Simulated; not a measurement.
# C3H6O2 (propionic acid) at HF/6-31G(d) (spherical functions)

What is the energy change on altering one bond length of C3H6O2 (propionic acid) at HF/6-31G* (spherical functions)? 

The results are computed with an electronic-structure code.

61 further runs of the same task are left out: 61 set aside as unsound or not needed. Runs told in other sessions of the task aren't counted.

## (1) The system as given

C3H6O2 has 11 atoms, charge 0, and is taken as a singlet. As SMILES, `CCC(=O)O`. The shape is that of a PBE0-D4/def2-TZVP optimisation. This is one conformer, not always the lowest.

Bond lengths: C1–C2 1.514 Å, C2–C3 1.501 Å, C3–O4 1.201 Å, C3–O5 1.346 Å, C1–H6 1.091 Å, C1–H7 1.091 Å, C1–H8 1.091 Å, C2–H9 1.095 Å, C2–H10 1.095 Å, O5–H11 0.967 Å. Some angles: C1–C2–C3 113.0°, C2–C3–O4 126.0°, C2–C3–O5 111.6°, O4–C3–O5 122.4°, C1–C2–H9 111.8°, C1–C2–H10 111.8°, C3–C2–H9 107.3°, C3–C2–H10 107.3°, C2–C1–H6 111.0°, C2–C1–H7 111.0°.

## (2) A single-point energy at HF/6-31G(d) (spherical functions)

Contents of job.yaml:

```yaml
crystal:
  periodic: [false, false, false]
  atoms:
    - symbol: C
      position_ang: [-0.783540, 1.128090, 0.546590]
    - symbol: C
      position_ang: [0.341270, 0.117580, 0.477050]
    - symbol: C
      position_ang: [0.234880, -0.799450, -0.706330]
    - symbol: O
      position_ang: [-0.627890, -0.777290, -1.540880]
    - symbol: O
      position_ang: [1.247060, -1.686370, -0.738830]
    - symbol: H
      position_ang: [-1.752370, 0.631450, 0.613470]
    - symbol: H
      position_ang: [-0.800920, 1.756460, -0.344810]
    - symbol: H
      position_ang: [-0.664880, 1.771580, 1.419910]
    - symbol: H
      position_ang: [1.320940, 0.603390, 0.424350]
    - symbol: H
      position_ang: [0.378780, -0.510780, 1.372740]
    - symbol: H
      position_ang: [1.106680, -2.234670, -1.523290]
basis:
  gaussian: {orbitals: 6-31G_st_-spherical.json}
hamiltonian: {xc: hf}
accuracy: high
output: {orbitals: {seedname: orbitals}}
```

The basis set 6-31G* is read from a file made from the Basis Set Exchange's data (not shown).

On the command line:

```console
$ dft run job.yaml --threads 1 --pin off --max-ram 3480MiB --events-out events.jsonl --progress --plain --runs-dir runs
```

The program printed:

```text
Warning: RAYON_NUM_THREADS=1 ignored (pool sized by the plan → 1); use --threads N
Functional definition: HF
  name "HF"
  exchange = exact_x
  correlation = 0
2006 factors; integrals over basis functions are off by at most 3.4e-9 eV
mean field evaluation 1: about -7257.0886 eV, gradient 4.3e1 eV
mean field evaluation 2: about -7257.1810 eV, gradient 4.4e1 eV
mean field evaluation 4: about -7261.1210 eV, gradient 4.5e0 eV
mean field evaluation 8: about -7261.1892 eV, gradient 4.4e-1 eV
mean field -7261.19078233 eV, -266.8438394387 hartree, gradient 5.2e-8 eV, S^2 0.000000; 0 other end points of the search recorded, 0 dependent functions left out
reference -7261.19078233 eV, -266.8438394387 hartree; 20, 20 occupied and 62, 62 virtual orbitals, 2006 factors
Total energy: -7261.19078233 eV, -266.8438394387 hartree
```

Run time: 1.9 s. Hardware: 1 thread of Arm Neoverse V2, shared host; peak memory 0.22 GiB.

## (3) The distorted shape, same level

Contents of molecule.yaml:

```yaml
crystal:
  periodic: [false, false, false]
  atoms:
    - {symbol: C, position_ang: [-1.593270, 1.837614, 0.572590]}
    - {symbol: C, position_ang: [-0.468460, 0.827104, 0.503050]}
    - {symbol: C, position_ang: [-0.574850, -0.089926, -0.680330]}
    - {symbol: O, position_ang: [-1.437620, -0.067766, -1.514880]}
    - {symbol: O, position_ang: [1.247060, -1.686370, -0.738830]}
    - {symbol: H, position_ang: [-2.562100, 1.340974, 0.639470]}
    - {symbol: H, position_ang: [-1.610650, 2.465984, -0.318810]}
    - {symbol: H, position_ang: [-1.474610, 2.481104, 1.445910]}
    - {symbol: H, position_ang: [0.511210, 1.312914, 0.450350]}
    - {symbol: H, position_ang: [-0.430950, 0.198744, 1.398740]}
    - {symbol: H, position_ang: [1.106680, -2.234670, -1.523290]}
basis:
  gaussian: {orbitals: 6-31G_st_-spherical.json}
hamiltonian: {xc: hf}
accuracy: high
output: {orbitals: {seedname: orbitals}}
```

The basis set 6-31G* is read from a file made from the Basis Set Exchange's data (not shown).

On the command line:

```console
$ dft run molecule.yaml --threads 1 --pin off --max-ram 3480MiB --events-out events.jsonl --progress --plain --runs-dir runs
```

The program printed:

```text
Warning: RAYON_NUM_THREADS=1 ignored (pool sized by the plan → 1); use --threads N
[... 4 set-up lines as earlier in the session ...]
1954 factors; integrals over basis functions are off by at most 4.0e-9 eV
mean field evaluation 1: about -7248.2247 eV, gradient 5.6e1 eV
mean field evaluation 2: about -7248.2995 eV, gradient 5.6e1 eV
mean field evaluation 4: about -7255.4971 eV, gradient 7.9e0 eV
mean field evaluation 8: about -7255.7458 eV, gradient 8.6e-1 eV
mean field evaluation 16: about -7255.7596 eV, gradient 1.3e-8 eV
mean field -7255.75960851 eV, -266.6442474824 hartree, gradient 2.6e-8 eV, S^2 0.000000; 0 other end points of the search recorded, 0 dependent functions left out
reference -7255.75960851 eV, -266.6442474824 hartree; 20, 20 occupied and 62, 62 virtual orbitals, 1954 factors
Total energy: -7255.75960851 eV, -266.6442474824 hartree
```

Run time: 1.9 s. Hardware: 1 thread of Arm Neoverse V2, shared host; peak memory 0.21 GiB.

## (4) Outcome

At HF/6-31G* (spherical functions):

| quantity | value |
| --- | --- |
| first shape: total energy | -266.84384 Eh |
| first shape: HOMO energy | -12.17 eV |
| first shape: LUMO energy | 5.12 eV |
| first shape: HOMO–LUMO gap | 17.28 eV |
| distorted shape: total energy | -266.64425 Eh |
| distorted shape: HOMO energy | -9.31 eV |
| distorted shape: LUMO energy | 0.99 eV |
| distorted shape: HOMO–LUMO gap | 10.29 eV |
| energy change with the C3–O5 bond stretched from 1.346 to 2.423 Å | 5.431 eV |

One bond (distorted shape) is far stretched, which a spin-restricted single reference describes badly; a broken-symmetry solution may lie lower. With the C3–O5 bond stretched from 1.346 to 2.423 Å the energy rises by 5.43 eV (125 kcal/mol). The first shape isn't relaxed at this level, so the change isn't measured from a minimum. A restricted reference can't describe the breaking bond well at this length.
